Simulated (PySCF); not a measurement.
Continuum solvent and chemical shifts

Bonds (- single, = double, # triple, : aromatic): C1=C2, C2-O3, O3-C4, C4-C5, C4-C6. C1 carries H7, H8; C2 carries H9; C4 carries H10; C5 carries H11, H12, H13; C6 carries H14, H15, H16. H7 is cis to O3; H8 is trans to O3.

GIAO PBE0/pcSseg-1 in PySCF 2.14 on one PBE0-D3(BJ)/def2-SVP conformer, non-relativistic, equivalent nuclei averaged. Solvents enter as an IEF-PCM continuum (benzene with ε = 2.3, chloroform with ε = 4.7, methanol with ε = 32.6) around the gas-phase geometry. Shifts are referred to TMS computed in the same medium.

Gas phase, δ in ppm: C2 157.7, C1 87.0, C4 67.1, C5/C6 21.6, H9 6.47, H8 4.04, H7 4.02, H10 3.91, H11/H12/H13/H14/H15/H16 1.20. Dipole moment 1.06 D.

**Question.** How does each δ change in the continuum?

**Answer.** 
```csv
atoms,environment,"Δδ, benzene","Δδ, chloroform","Δδ, methanol"
C2,alkene carbon bearing oxygen,+0.7,+1.2,+1.5
C1,β carbon of an enol-ether or enamine type C=C,+0.2,+0.5,+1.0
C4,sp3 CH bonded to O,+0.8,+1.2,+1.7
C5/C6,methyl carbon,+0.2,+0.3,+0.4
H9,hydrogen on an alkene carbon bearing oxygen,+0.05,+0.09,+0.12
H8,hydrogen on a β carbon of an enol-ether or enamine type C=C,+0.05,+0.09,+0.14
H7,hydrogen on a β carbon of an enol-ether or enamine type C=C,+0.06,+0.12,+0.20
H10,hydrogen on an sp3 CH bonded to O,+0.06,+0.10,+0.16
H11/H12/H13/H14/H15/H16,hydrogen on a methyl carbon,+0.01,+0.02,+0.03
```

Changes are relative to the gas phase. The dipole moment becomes 1.21 D in benzene, 1.31 D in chloroform, 1.43 D in methanol.

**Question.** Which nuclei move most (in ppm), and what does the model miss?

**Answer.** C4 (sp3 CH bonded to O, +1.7 ppm) in methanol. A continuum only polarises the solute; specific hydrogen bonds, the anisotropy of aromatic solvents and changes of geometry or conformer are outside it.

Timing: 4 timed runs behind this (PBE0/pcSseg-1 NMR shielding; inputs of 16 atoms) needed 14 to 22 s of wall time each, on one thread (processor not recorded).
